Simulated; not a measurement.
# [OH···H···CN], doublet: transfer scan

Starting geometry:

```
atom    x (Å)    y (Å)   z (Å)
   O  -1.3213  -0.1853  0.0000
   H  -1.5706   0.7413  0.0000
   H  -0.3617  -0.1853  0.0000
   N   2.2068  -0.1853  0.0000
   C   1.0467  -0.1853  0.0000
```

From there atom H3 is moved from one fragment to the other while all else, the fragments' distance too, stays fixed; atoms are numbered as listed. Energies are in kcal/mol, counted from the starting geometry at the same level. Kohn–Sham curves are unrestricted where that lies lower.

Basis cc-pVDZ. Only valence electrons are correlated (noble-gas cores frozen). Prefix R: restricted or restricted open-shell reference; prefix U: unrestricted.

Unrestricted rows (U, and Kohn–Sham where it breaks symmetry) aren't spin-pure: their determinants' ⟨S²⟩ exceeds S(S+1) by up to 0.35, so they mix in states of higher spin, at the starting point too. Coupled cluster chose its determinant by a search with trial CCSD, here up to 0.09 eV above the lowest Hartree–Fock solution of its kind.

Full CI isn't at hand for all of this; UCCSDT(Q) serves as the reference, and is uncertain by the last step of the cluster series or more. The frozen core follows each run's orbitals, which can shift R against U totals by a few meV.

```csv
distance O1-H3 (Å),UCCSDT(Q),curve A,curve B,curve C,curve D
0.960,0.0,0.0,0.0,0.0,0.0
1.005,-1.2,-1.3,-2.3,-2.4,0.4
1.096,-2.6,-2.8,-5.3,-7.1,-6.9
1.187,-5.0,-5.3,-8.0,-13.7,-18.5
1.278,-7.0,-7.5,-9.5,-19.1,-27.1
```

Task: The curves come from CAM-B3LYP, RCCSD(T), RHF, UMP2. Compare each with UCCSDT(Q) and say which is which.

Result: A: RCCSD(T), B: CAM-B3LYP, C: UMP2, D: RHF. Spread of the error against UCCSDT(Q), over the points where both stand: A 0.5, B 3.0, C 12.1, D 21.7 kcal/mol. 

In so small a basis the reference is far from its limit while semilocal and hybrid functionals are nearer theirs, so the functionals' errors here hold much of the reference's basis and frozen-core error, which can add to them or hide them.

Run times: 85 timed runs behind this (inputs of 5 atoms) took 0.64 to 58 s of wall time each (median 5.5 s), on 1 to 2 threads of AMD EPYC 7R13, plus one NVIDIA H100 GPU for 15 of the runs. For example: B3LYP/cc-pVDZ (5 runs), 1.3 to 2.1 s each on one thread; CAM-B3LYP/cc-pVDZ (5 runs), 1.6 to 2 s each on one thread; CCSD(T)/cc-pVDZ (10 runs), 7 to 58 s each on one thread; CCSDT(Q)/cc-pVDZ (10 runs), 9 to 32 s each on one NVIDIA H100 GPU, with 2 threads. Each time covers all that its run computed. The hosts and some GPUs were shared, and the program was a development build.
